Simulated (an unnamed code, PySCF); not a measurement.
Molecule: C5H10O, charge 0, multiplicity 1. 
Geometry from a B3LYP-D3(BJ)/def2-TZVP (unnamed code) optimisation:
```xyz
16

C     -2.8458    -0.2890    -0.3223
C     -1.4366    -0.6095    -0.8115
C     -0.3516     0.0296     0.0516
C      1.0540    -0.2890    -0.4349
C      2.1628     0.3166     0.3806
O      2.0079     1.0084     1.3534
H     -2.9965    -0.6454     0.6993
H     -3.6035    -0.7559    -0.9539
H     -3.0261     0.7885    -0.3252
H     -1.2934    -1.6951    -0.8296
H     -1.3227    -0.2713    -1.8469
H     -0.4568    -0.3033     1.0875
H     -0.4861     1.1142     0.0746
H      1.2333    -1.3722    -0.4619
H      1.2041     0.0410    -1.4716
H      3.1871     0.0795     0.0192
```


Quantity: enthalpy of formation at 298 K (from the atomisation energy, B3LYP-D3(BJ)/def2-TZVP harmonic zero-point and thermal terms from PySCF, and the atoms' enthalpies of formation in the G2/97 table; no spin-orbit terms, and no core term in the frozen-core levels), in kcal/mol. Cores are frozen in the correlated levels unless marked. UHF or UKS for open shells. Spin-orbit coupling is left out. Non-relativistic. The coupled-cluster limit lacks core correlation, which all-electron functionals hold. Basis-set limits of correlation are two-point, X^-3; Hartree-Fock from the larger set.

Measured: -54.6 kcal/mol (CRC Handbook, as tabulated in the package chemicals); it holds spin-orbit and relativistic effects, and any other conformers, which these rows lack, and core correlation, which the frozen-core levels lack. This is an older compilation, not checked against later work.

```json
[
 {"level": "HF/aug-cc-pVDZ", "program": "unnamed code", "enthalpy of formation at 298 K (kcal/mol)": "359.9", "error against measurement": "414.5"},
 {"level": "HF/aug-cc-pVQZ", "program": "unnamed code", "enthalpy of formation at 298 K (kcal/mol)": "343.0", "error against measurement": "397.6"},
 {"level": "SVWN5/def2-TZVPD", "program": "unnamed code", "enthalpy of formation at 298 K (kcal/mol)": "-272.7", "error against measurement": "-218.1"},
 {"level": "PBE/def2-TZVPD", "program": "unnamed code", "enthalpy of formation at 298 K (kcal/mol)": "-81.3", "error against measurement": "-26.7"},
 {"level": "revPBE-D3(BJ)/def2-TZVPD", "program": "unnamed code + dftd3", "enthalpy of formation at 298 K (kcal/mol)": "-48.2", "error against measurement": "6.4"},
 {"level": "B3LYP-D4/def2-TZVPD", "program": "unnamed code + dftd4", "enthalpy of formation at 298 K (kcal/mol)": "-52.8", "error against measurement": "1.8"},
 {"level": "PBE0/def2-TZVP", "program": "unnamed code", "enthalpy of formation at 298 K (kcal/mol)": "-57.3", "error against measurement": "-2.7"},
 {"level": "r2SCAN0-D4/def2-TZVPD", "program": "unnamed code + dftd4", "enthalpy of formation at 298 K (kcal/mol)": "-36.6", "error against measurement": "18.0"},
 {"level": "wB97X/def2-TZVPD", "program": "unnamed code", "enthalpy of formation at 298 K (kcal/mol)": "-51.9", "error against measurement": "2.7"},
 {"level": "MP2/aug-cc-pVDZ", "program": "unnamed code", "enthalpy of formation at 298 K (kcal/mol)": "17.9", "error against measurement": "72.5"},
 {"level": "MP2/aug-cc-pVTZ", "program": "unnamed code", "enthalpy of formation at 298 K (kcal/mol)": "-45.8", "error against measurement": "8.8"},
 {"level": "CCSD/6-31G*", "program": "unnamed code", "enthalpy of formation at 298 K (kcal/mol)": "84.2", "error against measurement": "138.8"},
 {"level": "CCSD/cc-pVTZ", "program": "unnamed code", "enthalpy of formation at 298 K (kcal/mol)": "2.8", "error against measurement": "57.4"},
 {"level": "CCSD(T) with core electrons/cc-pwCVTZ", "program": "unnamed code", "enthalpy of formation at 298 K (kcal/mol)": "-25.3", "error against measurement": "29.3"},
 {"level": "CCSD(T)/CBS(cc-pVTZ,cc-pVQZ)", "program": "unnamed code", "enthalpy of formation at 298 K (kcal/mol)": "-51.5", "error against measurement": "3.1"}
]
```
